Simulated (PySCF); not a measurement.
**BSiH5 (BH2(SiH3)): levels of theory compared**

Aim: a comparison of 6 runs (MP2/STO-6G, CCSDT/STO-6G, QCISD(T)/STO-6G, CISD/STO-6G, CCSD(T)/STO-6G, FCI/STO-6G) of BSiH5 (BH2(SiH3)). Input form: a Python script.

Program for the calculation: PySCF 2.14.0.

4 further runs of the same task are left out: 4 set aside as unsound or not needed.

## (1) The structure to begin with

The species is BSiH5 (7 atoms), meant as a singlet with charge 0. SMILES: `[H]B([H])[SiH3]`. Geometry: relaxed at GFN2-xTB.

Bond lengths: B1–Si4 1.956 Å, B1–H2 1.170 Å, B1–H3 1.170 Å, Si4–H5 1.472 Å, Si4–H6 1.472 Å, Si4–H7 1.474 Å. Angles: B1–Si4–H5 115.1°, B1–Si4–H6 115.2°, B1–Si4–H7 111.4°, H2–B1–Si4 121.7°, H3–B1–Si4 121.7°, H5–Si4–H6 104.4°, H5–Si4–H7 104.9°, H6–Si4–H7 104.9°, H2–B1–H3 116.6°.

## (2) A single-point energy at MP2/STO-6G (run 1)

File calc.py:

```python
from pyscf import gto, scf, mp

mol = gto.M(
    atom='''
B    0.595540   1.038560   0.005960
H    1.765140   1.076930   0.027400
H    0.039220   2.066980  -0.048000
Si  -0.377680  -0.657970   0.018400
H   -1.713750  -0.605710   0.632990
H    0.300530  -1.764180   0.713070
H   -0.608990  -1.154610  -1.349820
''',
    charge=0,
    verbose=3,
    basis='sto-6g',
    max_memory=1860,
    spin=0,
)

hf = scf.RHF(mol)
hf.conv_tol = 1e-10
hf.kernel()
if not hf.converged:
    hf = hf.newton().run(hf.mo_coeff, hf.mo_occ)

pt = mp.MP2(hf, frozen=6).run()
e_tot = pt.e_tot
print('E = %.10f Eh' % e_tot)
```

Launch:

```bash
$ OMP_NUM_THREADS=1 python calc.py
```

Standard output:

```text
converged SCF energy = -315.397735331782
E(RMP2) = -315.471318341451  E_corr = -0.0735830096694843
E(SCS-RMP2) = -315.483406519538  E_corr = -0.0856711877559246
E = -315.4713183415 Eh
```

It took 1.1 s on 1 thread of Intel Xeon Platinum 8259CL at 2.50GHz (Skylake/Cascade Lake), shared host; peak memory 0.12 GiB.

## (3) A single-point energy at CCSDT/STO-6G (run 2)

File input.xyz:

```xyz
7
BH5Si
B      0.595540     1.038560     0.005960
H      1.765140     1.076930     0.027400
H      0.039220     2.066980    -0.048000
Si    -0.377680    -0.657970     0.018400
H     -1.713750    -0.605710     0.632990
H      0.300530    -1.764180     0.713070
H     -0.608990    -1.154610    -1.349820
```

File job.py:

```python
from pyscf import gto, cc

mol = gto.Mole()
mol.atom = 'input.xyz'
mol.charge = 0
mol.max_memory = 1860
mol.basis = 'sto-6g'
mol.verbose = 3
mol.build()

mf = mol.RHF()
mf.conv_tol = 1e-10
mf.kernel()
if not mf.converged:
    mf = mf.newton().run(mf.mo_coeff, mf.mo_occ)

mycc = cc.CCSDT(mf, frozen=6)
mycc.kernel()
energy = mycc.e_tot
print('E = %.10f Eh' % energy)
```

Launch:

```bash
$ OMP_NUM_THREADS=1 python job.py
```

Standard output:

```text
converged SCF energy = -315.397735331782
_make_eris_incore_RCCSDT

WARN: A large `blksize` is being used, which may cause large memory consumption
      for storing contraction intermediates. If memory is sufficient, consider using
      `pyscf.cc.rccsdt_highm.RCCSDT` instead.

WARN: A large `blksize_oovv` is being used, which may cause large memory consumption
      for storing contraction intermediates. If memory is sufficient, consider using
      `pyscf.cc.rccsdt_highm.RCCSDT` instead.

WARN: A large `blksize_oooo` is being used, which may cause large memory consumption
      for storing contraction intermediates. If memory is sufficient, consider using
      `pyscf.cc.rccsdt_highm.RCCSDT` instead.

RCCSDT converged
E(RCCSDT) = -315.5055250439199   E_corr = -0.1077897121381762
E_corr(same-spin) = -0.00299807211374832
E_corr(oppo-spin) = -0.104791640024428
E = -315.5055250439 Eh
```

Wall time 1.8 s (1 thread of Intel Xeon Platinum 8259CL at 2.50GHz (Skylake/Cascade Lake), shared host); peak memory 0.12 GiB.

Runs 3 to 5 aren't shown in full; the table further down has their settings and results.

## (4) The energy at FCI/STO-6G (run 6)

File calc.py:

```python
# BH2(SiH3)
from pyscf import gto, scf, mcscf
from pyscf import fci

molecule = gto.M(
    atom='''
B        0.595540       1.038560       0.005960
H        1.765140       1.076930       0.027400
H        0.039220       2.066980      -0.048000
Si      -0.377680      -0.657970       0.018400
H       -1.713750      -0.605710       0.632990
H        0.300530      -1.764180       0.713070
H       -0.608990      -1.154610      -1.349820
''',
    charge=0,
    verbose=3,
    max_memory=1860,
    basis='sto-6g',
)

mf = scf.RHF(molecule)
mf.conv_tol = 1e-10
mf.kernel()
if not mf.converged:
    mf = mf.newton().run(mf.mo_coeff, mf.mo_occ)

cas = mcscf.CASCI(mf, mf.mo_coeff.shape[-1] - 6, (molecule.nelec[0] - 6, molecule.nelec[1] - 6))  # full CI above the frozen core
cas.fcisolver = fci.direct_spin0.FCI(molecule)  # even spin states alone
cas.kernel()
print('<S^2> = %.4f' % cas.fcisolver.spin_square(cas.ci, cas.ncas, cas.nelecas)[0])
energy = cas.e_tot
print('E = %.10f Eh' % energy)
```

Launch:

```bash
$ OMP_NUM_THREADS=1 python calc.py
```

Standard output:

```text
converged SCF energy = -315.397735331782
CASCI E = -315.505554734950  E(CI) = -24.5570005975015  S^2 = 0.0000000
<S^2> = 0.0000
E = -315.5055547350 Eh
```

It took 27 s on 1 thread of Intel Xeon Platinum 8259CL at 2.50GHz (Skylake/Cascade Lake), shared host; peak memory 0.76 GiB.

## (5) All runs side by side

| run | level | energy (Eh) | dipole moment (D) of the reference | HOMO energy (eV) | LUMO energy (eV) | wall time |
| --- | --- | --- | --- | --- | --- | --- |
| 1 | MP2/STO-6G | -315.471318 | 0.48 | -10.17 | 5.88 | 1.1 s |
| 2 | CCSDT/STO-6G | -315.505525 | 0.48 | -10.17 | 5.88 | 1.8 s |
| 3 | QCISD(T)/STO-6G | -315.505235 | 0.48 | -10.17 | 5.88 | 1.2 s |
| 4 | CISD/STO-6G | -315.498918 | 0.48 | -10.17 | 5.88 | 1.1 s |
| 5 | CCSD(T)/STO-6G | -315.505204 | 0.48 | -10.17 | 5.88 | 1.2 s |
| 6 | FCI/STO-6G | -315.505555 | 0.48 | -10.17 | 5.88 | 27 s |

## (6) Results

| quantity | value |
| --- | --- |
| run 6: total energy | -315.50555 Eh |
| run 6: dipole moment (Hartree–Fock density) | 0.48 D |
| run 6: HOMO energy (Hartree–Fock orbitals) | -10.17 eV |
| run 6: LUMO energy (Hartree–Fock orbitals) | 5.88 eV |
| run 6: HOMO–LUMO gap (Hartree–Fock orbitals) | 16.05 eV |
| run 6: correlation energy (6 core orbitals frozen) | -107.8 mEh |

What this shows: Against full CI in this basis: MP2 +34.2 mEh; CCSDT +0.0 mEh; QCISD(T) +0.3 mEh; CISD +6.6 mEh; CCSD(T) +0.4 mEh. In runs 1, 2, 3, 4, 5, 6 the basis is minimal, so the values are rough. All runs together took 33 s, the longest 27 s.
